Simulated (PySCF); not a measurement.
Molfile (atoms numbered from 1):
```
C5H6O
     RDKit          3D

 12 12  0  0  0  0  0  0  0  0999 V2000
    1.8996    0.1463    0.1566 C   0  0  0  0  0  0  0  0  0  0  0  0
    0.4202    0.0646    0.0265 C   0  0  0  0  0  0  0  0  0  0  0  0
   -0.4450   -0.9808    0.1538 C   0  0  0  0  0  0  0  0  0  0  0  0
   -1.7419   -0.4574   -0.0812 C   0  0  0  0  0  0  0  0  0  0  0  0
   -1.5672    0.8651   -0.3343 C   0  0  0  0  0  0  0  0  0  0  0  0
   -0.2632    1.1914   -0.2715 O   0  0  0  0  0  0  0  0  0  0  0  0
    2.1751    0.8471    0.9439 H   0  0  0  0  0  0  0  0  0  0  0  0
    2.3440    0.4967   -0.7743 H   0  0  0  0  0  0  0  0  0  0  0  0
    2.3006   -0.8336    0.3963 H   0  0  0  0  0  0  0  0  0  0  0  0
   -0.1951   -1.9964    0.3846 H   0  0  0  0  0  0  0  0  0  0  0  0
   -2.6678   -0.9950   -0.0618 H   0  0  0  0  0  0  0  0  0  0  0  0
   -2.2581    1.6512   -0.5644 H   0  0  0  0  0  0  0  0  0  0  0  0
  1  2  1  0
  2  3  2  0
  3  4  1  0
  4  5  2  0
  5  6  1  0
  6  2  1  0
  1  7  1  0
  1  8  1  0
  1  9  1  0
  3 10  1  0
  4 11  1  0
  5 12  1  0
M  END
```

Computational details: geometry from GFN2-xTB, couplings computed with B3LYP/pcJ-1 (without the spin–dipole term), NMR shieldings at PBE0/pcSseg-1/GIAO, in PySCF 2.14.0 with density-fitted response routines (fast rotation and ring inversion assumed for equivalent nuclei, relativity neglected, isolated molecule, a single conformation).

Referencing at the same level of theory: 1H (σref 31.72) against TMS.

The spectrum was simulated from the full spin Hamiltonian at 700 MHz with 0.6 Hz Lorentzian lines, from shifts rounded to 0.01 ppm and J to 0.1 Hz, couplings under 1 Hz left out.

Question: List the maxima of its 1H spectrum with integrals.

Answer: 
Maxima in ppm (height), grouped by integral:
1H: 7.432 (32), 7.428 (32)
1H: 6.525 (16), 6.521 (16), 6.519 (17), 6.516 (16)
1H: 6.285 (5), 6.284 (13), 6.282 (13), 6.280 (8), 6.278 (13), 6.276 (13), 6.275 (5)
3H: 2.431 (100), 2.429 (100)

Question: Summarise it as multiplets with assignments.

Answer: 1H NMR (700 MHz, computed): δ 7.43 (d, J = 2.4 Hz, 1H, H12), 6.52 (dd, J = 3.9, 2.4 Hz, 1H, H11), 6.28 (dq, J = 3.9, 1.2 Hz, 1H, H10), 2.43 (d, J = 1.2 Hz, 3H, H7/H8/H9). These are first-order names; overlap and second-order distortion can hide them in the list.

Splittings below 1 Hz are ignored in the labels, and close J values are merged. Unscaled 3J(H,H) at this level run about 10 % above measured values.

Wall time of the runs with 12 atoms in the input: PBE0/pcSseg-1 NMR shielding, 11 s; B3LYP/pcJ-1 indirect spin-spin coupling, 24 s. They ran on one thread (processor not recorded). This isn't a like-for-like benchmark.
